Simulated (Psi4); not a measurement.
# CH4Si (SMILES C[SiH]): HF/3-21G, part 2 of 2

Psi4 1.11.

### Step 3. The distorted shape: a single-point energy at HF/3-21G

Contents of job.py:

```python
import psi4

psi4.set_memory(2200000000)
psi4.set_num_threads(1)
psi4.core.set_output_file('output.dat', False)

geom = psi4.geometry("""
0 1
C      1.182545    -0.313081    -0.692011
Si     2.193345     0.262719     0.800589
H     -1.156900    -0.410100    -0.102200
H      1.491045    -1.282681    -1.084711
H      1.252045     0.434919    -1.492511
H      1.418245     1.572919     0.962289
symmetry c1
""")

psi4.set_options({
    'basis': '3-21G',
    'reference': 'rhf',
    'puream': True,
    'e_convergence': 1e-09,
    'd_convergence': 1e-08,
    'scf_type': 'pk',
})

result, w = psi4.energy('scf', return_wfn=True)
psi4.oeprop(w, 'QUADRUPOLE', 'MAYER_INDICES', 'DIPOLE', title='SCF')
print(f'total energy {result:.8f} hartree = {result * 27.211386:.5f} eV')
for k, v in sorted(psi4.core.scalar_variables().items()):
    print(f'{k:45s} {v:18.10f}')
```

Run with:

```console
python job.py
```

output.dat:

```text
=> Loading Basis Set <=

    Name: 3-21G
    Role: ORBITAL
    Keyword: BASIS

         ---------------------------------------------------------
                                   SCF
                              RHF Reference
                        1 Threads,   2098 MiB Core
         ---------------------------------------------------------

  ==> Geometry <==

    Molecular point group: c1
    Full point group: C1

    Geometry (in Angstrom), charge = 0, multiplicity = 1:

       Center              X                  Y                   Z               Mass
    ------------   -----------------  -----------------  -----------------  -----------------
         C           -0.603065161745    -0.401942124156    -0.972942974626    12.000000000000
         SI           0.407734838255     0.173857875844     0.519657025374    27.976926534650
         H           -2.942510161745    -0.498961124156    -0.383131974626     1.007825032230
         H           -0.294565161745    -1.371542124156    -1.365642974626     1.007825032230
         H           -0.533565161745     0.346057875844    -1.773442974626     1.007825032230
         H           -0.367365161745     1.484057875844     0.681357025374     1.007825032230

  Running in c1 symmetry.

  Rotational constants: A =      1.81119  B =      0.38642  C =      0.35660 [cm^-1]
  Rotational constants: A =  54297.99975  B =  11584.72245  C =  10690.53768 [MHz]
  Nuclear repulsion =   45.863788213687393

  Charge       = 0
  Multiplicity = 1
  Electrons    = 24
  Nalpha       = 12
  Nbeta        = 12

  ==> Algorithm <==

  SCF Algorithm Type is PK.
  DIIS enabled.
  MOM disabled.
  Fractional occupation disabled.
  Guess Type is SAD.
  Energy threshold   = 1.00e-09
  Density threshold  = 1.00e-08
  Integral threshold = 1.00e-12

  ==> Primary Basis <==

  Basis Set: 3-21G
    Blend: 3-21G
    Number of shells: 20
    Number of basis functions: 30
    Number of Cartesian functions: 30
    Spherical Harmonics?: true
    Max angular momentum: 1

  ==> Integral Setup <==

  Using in-core PK algorithm.
   Calculation information:
      Number of atoms:                   6
      Number of AO shells:              20
      Number of primitives:             36
      Number of atomic orbitals:        30
      Number of basis functions:        30

      Integral cutoff                 1.00e-12
      Number of threads:                 1

  Performing in-core PK
  Using 216690 doubles for integral storage.
  We computed 21169 shell quartets total.
  Whereas there are 22155 unique shell quartets.

  ==> DiskJK: Disk-Based J/K Matrices <==

    J tasked:                  Yes
    K tasked:                  Yes
    wK tasked:                  No
    Memory [MiB]:             1573
    Schwarz Cutoff:          1E-12

  Minimum eigenvalue in the overlap matrix is 4.2280104832E-02.
  Reciprocal condition number of the overlap matrix is 1.1067142599E-02.
    Using symmetric orthogonalization.

  ==> Pre-Iterations <==

  SCF Guess: Superposition of Atomic Densities via on-the-fly atomic UHF (no occupation information).

   -------------------------
    Irrep   Nso     Nmo
   -------------------------
     A         30      30
   -------------------------
    Total      30      30
   -------------------------

  ==> Iterations <==

                        Total Energy        Delta E     RMS |[F,P]|

   @RHF iter SAD:  -326.17457934817827   -3.26175e+02   0.00000e+00
   @RHF iter   1:  -326.99526794203257   -8.20689e-01   1.02441e-02 ADIIS/DIIS
   @RHF iter   2:  -327.06635926510188   -7.10913e-02   9.31425e-03 ADIIS/DIIS
   @RHF iter   3:  -327.11690949505066   -5.05502e-02   1.20392e-03 ADIIS/DIIS
   @RHF iter   4:  -327.11912173459484   -2.21224e-03   3.08097e-04 ADIIS/DIIS
   @RHF iter   5:  -327.11927904248716   -1.57308e-04   9.35198e-05 DIIS
   @RHF iter   6:  -327.11930337552553   -2.43330e-05   2.43005e-05 DIIS
   @RHF iter   7:  -327.11930522557566   -1.85005e-06   6.52983e-06 DIIS
   @RHF iter   8:  -327.11930533258396   -1.07008e-07   1.86985e-06 DIIS
   @RHF iter   9:  -327.11930534333067   -1.07467e-08   4.80510e-07 DIIS
   @RHF iter  10:  -327.11930534414529   -8.14623e-10   1.19633e-07 DIIS
   @RHF iter  11:  -327.11930534419400   -4.87148e-11   3.14821e-08 DIIS
   @RHF iter  12:  -327.11930534419895   -4.94538e-12   8.24624e-09 DIIS
  Energy and wave function converged.

  ==> Post-Iterations <==

    Orbital Energies [Eh]
    ---------------------

    Doubly Occupied:

       1A    -68.315025     2A    -11.234905     3A     -6.119896
       4A     -4.212412     5A     -4.211753     6A     -4.210169
       7A     -0.939511     8A     -0.657757     9A     -0.589947
      10A     -0.458066    11A     -0.367446    12A     -0.304041

    Virtual:

      13A     -0.019582    14A      0.067256    15A      0.170274
      16A      0.256534    17A      0.312589    18A      0.317795
      19A      0.451253    20A      0.516278    21A      0.525720
      22A      0.579512    23A      0.954305    24A      1.008790
      25A      1.044996    26A      1.238801    27A      1.291340
      28A      1.306116    29A      1.358701    30A      1.810943

    Final Occupation by Irrep:
              A
    DOCC [    12 ]
    NA   [    12 ]
    NB   [    12 ]

  @RHF Final Energy:  -327.11930534419895

   => Energetics <=

    Nuclear Repulsion Energy =             45.8637882136873927
    One-Electron Energy =                -542.7243334410773059
    Two-Electron Energy =                 169.7412398831909854
    Total Energy =                       -327.1193053441989491

Computation Completed

Properties will be evaluated at   0.000000,   0.000000,   0.000000 [a0]

Properties computed using the SCF density matrix

 Multipole Moments:

 ------------------------------------------------------------------------------------
     Multipole            Electronic (a.u.)      Nuclear  (a.u.)        Total (a.u.)
 ------------------------------------------------------------------------------------

 L = 1.  Multiply by 2.5417464519 to convert [e a0] to [Debye]
 Dipole X            :          4.2010392           -3.8703649            0.3306744
 Dipole Y            :          0.1023353           -0.0340717            0.0682635
 Dipole Z            :          2.2411123           -2.6518912           -0.4107789
 Magnitude           :                                                    0.5317375

 ------------------------------------------------------------------------------------

	total time  =          0 seconds =       0.00 minutes

Properties will be evaluated at   0.000000,   0.000000,   0.000000 [a0]

Properties computed using the SCF density matrix

 Multipole Moments:

 ------------------------------------------------------------------------------------
     Multipole            Electronic (a.u.)      Nuclear  (a.u.)        Total (a.u.)
 ------------------------------------------------------------------------------------

 L = 1.  Multiply by 2.5417464519 to convert [e a0] to [Debye]
 Dipole X            :          4.2010392           -3.8703649            0.3306744
 Dipole Y            :          0.1023353           -0.0340717            0.0682635
 Dipole Z            :          2.2411123           -2.6518912           -0.4107789
 Magnitude           :                                                    0.5317375

 L = 2.  Multiply by 1.3450342976 to convert [e a0^2] to [Debye ang]
 Quadrupole XX       :        -68.9184186           48.8320866          -20.0863320
 Quadrupole XY       :        -11.9213517           12.8172146            0.8958629
 Quadrupole XZ       :        -33.3979192           31.1126203           -2.2852989
 Quadrupole YY       :        -38.1327243           20.8721258          -17.2605984
 Quadrupole YZ       :        -22.1267247           21.6867743           -0.4399505
 Quadrupole ZZ       :        -69.7139212           53.8567798          -15.8571414
 Traceless XX        :         -9.9967306            7.6450892           -2.3516414
 Traceless YY        :         20.7889637          -20.3148716            0.4740922
 Traceless ZZ        :        -10.7922332           12.6697824            1.8775492

 ------------------------------------------------------------------------------------

  Mayer Bond Indices:

  Irrep: 1 Size: 6 x 6

                 1                   2                   3                   4                   5

    1     0.00000000000000     0.79915635742862     0.82492624793733     0.90665943246793     0.90388792560861
    2     0.79915635742862     0.00000000000000     0.15481298868963    -0.00534559093681     0.01058815794751
    3     0.82492624793733     0.15481298868963     0.00000000000000     0.00359606835350     0.00090182882963
    4     0.90665943246793    -0.00534559093681     0.00359606835350     0.00000000000000    -0.00422009905717
    5     0.90388792560861     0.01058815794751     0.00090182882963    -0.00422009905717     0.00000000000000
    6    -0.00224918609957     0.90347449311078     0.00898750462628     0.00583132943450     0.00010636694173

                 6

    1    -0.00224918609957
    2     0.90347449311078
    3     0.00898750462628
    4     0.00583132943450
    5     0.00010636694173
    6     0.00000000000000

  Atomic Valences:

 #  #
 Irrep: 1
      1:    3.432380777342911
      2:    1.862686406239733
      3:    0.993224638436357
      4:    0.906521140261954
      5:    0.911264180270305
      6:    0.916150508013716
```

On the terminal:

```text
total energy -327.11930534 hartree = -8901.36969 eV
CURRENT ENERGY                                   -327.1193053442
CURRENT REFERENCE ENERGY                         -327.1193053442
DD SOLVATION ENERGY                                 0.0000000000
HF KINETIC ENERGY                                 326.5197076885
HF POTENTIAL ENERGY                              -653.6390130327
HF TOTAL ENERGY                                  -327.1193053442
HF VIRIAL RATIO                                     2.0018363291
NUCLEAR REPULSION ENERGY                           45.8637882137
ONE-ELECTRON ENERGY                              -542.7243334411
PCM POLARIZATION ENERGY                             0.0000000000
PE ENERGY                                           0.0000000000
SCF ITERATION ENERGY                             -327.1193053442
SCF ITERATIONS                                     12.0000000000
SCF TOTAL ENERGY                                 -327.1193053442
TWO-ELECTRON ENERGY                               169.7412398832
```

Run time: 1.7 s. Hardware: 1 thread of AMD EPYC 7R43 (Zen 3), shared host; peak memory 0.18 GiB.

### Step 4. What came out

This closing draws on all 2 parts.

Level: HF/3-21G.

```
                                                         quantity          value
                                        first shape: total energy  -327.32422 Eh
                                       first shape: dipole moment         1.23 D
                                         first shape: HOMO energy       -8.56 eV
                                         first shape: LUMO energy        0.72 eV
                                       first shape: HOMO–LUMO gap        9.28 eV
                            first shape: largest force on an atom     1.141 eV/Å
                                    distorted shape: total energy  -327.11931 Eh
                                   distorted shape: dipole moment         1.35 D
                                     distorted shape: HOMO energy       -8.27 eV
                                     distorted shape: LUMO energy       -0.53 eV
                                   distorted shape: HOMO–LUMO gap        7.74 eV
energy change with the C1–H3 bond stretched from 1.098 to 2.415 Å       5.576 eV
```

**Reading.** One bond (distorted shape) is far stretched, which a spin-restricted single reference describes badly; a broken-symmetry solution may lie lower. With the C1–H3 bond stretched from 1.098 to 2.415 Å the energy rises by 5.58 eV (538 kJ/mol). The first shape isn't relaxed at this level, so the change isn't measured from a minimum. A restricted reference can't describe the breaking bond well at this length. The largest force (first shape) is 1.14 eV/Å: the shape isn't a stationary point for this species at this level.
